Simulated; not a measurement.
Input file for the program: R-CCSD(T)/aug-cc-pV(D+d)Z on H2S (SMILES S). Files ending in .json are basis or fitting sets from the Basis Set Exchange.

Input:
```yaml
crystal:
  periodic: [false, false, false]
  atoms:
    - {symbol: S, position_ang: [0.14783482, 0.12317471, -0.19878010]}
    - {symbol: H, position_ang: [0.90338942, 0.48977931, 0.84802223]}
    - {symbol: H, position_ang: [-0.29284410, -0.97515933, 0.43460213]}
basis:
  gaussian:
    orbitals: aug-cc-pV_D+d_Z.json
magnetization: {spin_polarized: false}
correlation: {method: ccsd_t, electrons: outside_noble_gas}
scf: {lower_state_search: off}
```

Program output:

```
WARN dft: RAYON_NUM_THREADS=1 ignored (pool sized by the plan → 1); use --threads N
Functional definition: HF
these checks for a lower state are left out or cut short: stability, starts, cluster_reference, orbital_swaps, neighbouring_geometries, increment
integrals: 0.02 GiB planned
480 factors; integrals over basis functions are off by at most 1.2e-3 eV
mean field: 0.07 GiB planned
mean field evaluation 1: about -10848.6732 eV, gradient 1.1e1 eV
mean field evaluation 2: about -10848.6731 eV, gradient 1.1e1 eV
mean field evaluation 4: about -10849.2270 eV, gradient 1.3e0 eV
mean field evaluation 8: about -10849.2396 eV, gradient 4.9e-4 eV
mean field -10849.23957294 eV, -398.7022004269 hartree, gradient 1.3e-6 eV, S^2 0.000000; 0 other end points of the search recorded, 0 dependent functions left out
5 core orbitals not correlated
reference -10849.23957294 eV, -398.7022004269 hartree; 4, 4 occupied and 41, 41 virtual orbitals, 480 factors
second order -4.26303866 eV of doubles, -0.00000000 eV of singles
coupled cluster: 0.08 GiB planned
cycle   1  -4.74665575 eV  change   -4.8e-1 eV  update   4.9e-2
cycle   2  -4.90293403 eV  change   -1.6e-1 eV  update   1.6e-2
cycle   3  -4.91276654 eV  change   -9.8e-3 eV  update   3.8e-3
cycle   4  -4.91232074 eV  change    4.5e-4 eV  update   1.0e-3
cycle   5  -4.91194345 eV  change    3.8e-4 eV  update   2.7e-4
cycle   6  -4.91189973 eV  change    4.4e-5 eV  update   7.4e-5
cycle   7  -4.91190749 eV  change   -7.8e-6 eV  update   2.2e-5
cycle   8  -4.91190606 eV  change    1.4e-6 eV  update   7.0e-6
perturbative correction -0.14114032 eV, -0.0051868109 hartree
Total energy: -10854.29261932 eV, -398.8878964561 hartree
Checks for a lower state left out: stability, starts, cluster_reference, orbital_swaps, neighbouring_geometries, increment
```

The calculation finished and met its thresholds.

Cost: about 0.3 core-seconds (a rough figure).
